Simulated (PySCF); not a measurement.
The scaffold vinyl-X carries different groups X. Isolated molecules, 0 K electronic values unless said otherwise. One relaxed conformer stands for each flexible species; it need not be the lowest. Strings in code marks are SMILES.

Method: TPSSh-D3(BJ)/def2-TZVP // B3LYP-D3(BJ)/def2-TZVP (PySCF 2.14.0). Excitations are Tamm–Dancoff values on a coarser integration grid. The basis has no diffuse functions, so Rydberg states are missing or too high.

```
species                                                    T1 excitation (TDA) (eV)  HOMO (eV)  S1 oscillator strength  LUMO (eV)
---------------------------------------------------------  ------------------------  ---------  ----------------------  ---------
X = acetyl (`C=CC(C)=O` (C–C–C–O torsion 0°))                                  3.10      -6.42                   0.000          ?
X = vinyl                                                                      3.19          ?                    1.01      -1.26
X = methylsulfinyl (`C=C[S@@](C)=O` (C–C–S–O torsion 8°))                      3.99      -6.02                   0.063      -1.02
X = carbamoyl                                                                  3.95          ?                   0.000          ?
```

Q: What belongs in the gaps?

A: 
- X = acetyl (`C=CC(C)=O` (C–C–C–O torsion 0°)), LUMO (eV): -2.12
- X = vinyl, HOMO (eV): -6.20
- X = carbamoyl, HOMO (eV): -6.53
- X = carbamoyl, LUMO (eV): -1.51
